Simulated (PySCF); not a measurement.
**One shape, several levels: FH2OSi (SMILES O[SiH]F)**

Wanted: a comparison of 3 runs (U-r2SCAN/STO-3G, UB3LYP/STO-3G, RPA/STO-3G) of FH2OSi. Input form: a Python script.

The results are computed with PySCF 2.14.0.

## Step 1: The system as given

The species is FH2OSi (5 atoms), typed as a doublet with charge 0. SMILES: `O[SiH]F`. The start is not the relaxed shape. At this shape the atoms don't form one bonded unit as the SMILES string has it.

Bond lengths: O1–Si2 1.636 Å, Si2–F3 1.603 Å, O1–H4 0.959 Å. Angles: O1–Si2–F3 110.5°, Si2–O1–H4 119.2°. A long contact: Si2–H5 2.235 Å.

## Step 2: The energy at U-r2SCAN/STO-3G (run 1)

File job.py:

```python
from pyscf import gto, dft

mol = gto.M(
    atom='''
O     -2.490043    -1.210260    -0.438318
Si    -0.790990     0.925697     1.015637
F     -0.936310     3.572826    -0.451168
H     -4.283960    -0.984438    -0.554914
H      3.191369    -0.458448     0.764205
''',
    basis='sto-3g',
    spin=1,
    verbose=4,
    unit='bohr',
    max_memory=1860,
)

myscf = dft.UKS(mol, xc='r2scan')
myscf.conv_tol = 1e-10
myscf.grids.level = 5
myscf.kernel()
if not myscf.converged:
    myscf = myscf.newton().run(myscf.mo_coeff, myscf.mo_occ)

e_final = myscf.e_tot
print(f'total energy: {e_final:.8f} hartree')
```

Started as:

```
$ OMP_NUM_THREADS=1 python job.py
```

What it wrote:

```text
PySCF version 2.14.0

[... 106 lines left out ...]
converged SCF energy = -459.70238969787  <S^2> = 0.79483182  2S+1 = 2.0443403
total energy: -459.70238970 hartree
```

Run time: 9.3 s. Hardware: 1 thread of Arm Neoverse V1, shared host; peak memory 0.22 GiB.

## Step 3: A single-point energy at UB3LYP/STO-3G (run 2)

File input.py:

```python
from pyscf import gto, dft

molecule = gto.M(
    atom='''
O   -1.317674  -0.640442  -0.231948
Si  -0.418574   0.489858   0.537452
F   -0.495474   1.890658  -0.238748
H   -2.266974  -0.520942  -0.293648
H    1.688800  -0.242600   0.404400
''',
    basis='sto-3g',
    verbose=4,
    max_memory=1860,
    spin=1,
)

calc0 = dft.UKS(molecule)
calc0.xc = 'b3lyp'
calc0.grids.level = 5
calc0.conv_tol = 1e-10
calc0.kernel()
if not calc0.converged:
    calc0 = calc0.newton().run(calc0.mo_coeff, calc0.mo_occ)

e_tot = calc0.e_tot
print('E = %.10f Eh' % e_tot)
```

Started as:

```
$ OMP_NUM_THREADS=1 python input.py
```

What it wrote:

```text
PySCF version 2.14.0

[... 54 lines left out ...]
WARN: HOMO -0.167647069436633 >= LUMO -0.167647069436632
[... 50 lines left out ...]
converged SCF energy = -459.762000879772  <S^2> = 0.79483293  2S+1 = 2.0443414
E = -459.7620008798 Eh
```

Run time: 6.6 s. Hardware: 1 thread of Arm Neoverse V1, shared host; peak memory 0.21 GiB.

## Step 4: A single-point energy at RPA/STO-3G (run 3)

File input.xyz:

```xyz
5
FH2OSi
O     -1.317674    -0.640442    -0.231948
Si    -0.418574     0.489858     0.537452
F     -0.495474     1.890658    -0.238748
H     -2.266974    -0.520942    -0.293648
H      1.688800    -0.242600     0.404400
```

File calc.py:

```python
from pyscf import gto
from pyscf.gw.urpa import URPA

mol = gto.M(
    atom='input.xyz',
    basis='sto-3g',
    spin=1,
    max_memory=1860,
    verbose=3,
    charge=0,
)

myscf = mol.UHF()
myscf.conv_tol = 1e-10
myscf.kernel()
if not myscf.converged:
    myscf = myscf.newton().run(myscf.mo_coeff, myscf.mo_occ)

rpa = URPA(myscf, frozen=7)
rpa.kernel()
e_exx = myscf.e_tot
e_final = e_exx + rpa.e_corr
print('Final energy', e_final)
```

Started as:

```
$ OMP_NUM_THREADS=1 python calc.py
```

What it wrote:

```text
converged SCF energy = -458.520777676147  <S^2> = 0.94291199  2S+1 = 2.1844102
E(URPA) = -458.477100962374  E_corr = -0.102517406886472  E_hf = -458.374583555488
Final energy -458.6232950830338
```

Run time: 0.87 s. Hardware: 1 thread of Arm Neoverse V1, shared host; peak memory 0.12 GiB.

## Step 5: All runs side by side

```csv
run,level,integration grid,frozen core orbitals,energy (Eh),dipole moment (D) of the reference,HOMO energy (eV),LUMO energy (eV),wall time
1,U-r2SCAN/STO-3G,5,–,-459.702390,2.42,-1.49,0.64,9.3 s
2,UB3LYP/STO-3G,5,–,-459.762001,2.41,-2.34,1.00,6.6 s
3,RPA/STO-3G,–,7,-458.623295,1.61,-6.26,5.84,0.87 s
```

## Step 6: Outcome

```
                                                         quantity          value
                                              run 3: total energy  -458.62330 Eh
                      run 3: dipole moment (Hartree–Fock density)         1.61 D
run 3: HOMO energy (Hartree–Fock orbitals) (highest over α and β)       -6.26 eV
 run 3: LUMO energy (Hartree–Fock orbitals) (lowest over α and β)        5.84 eV
                          run 3: RPA correlation energy (valence)     -102.5 mEh
                                                      run 3: ⟨S²⟩          0.943
```

Totals of different functionals can't be ranked against each other. Spin contamination: run 3 ⟨S²⟩ = 0.94. All runs together took 17 s, the longest 9.3 s.
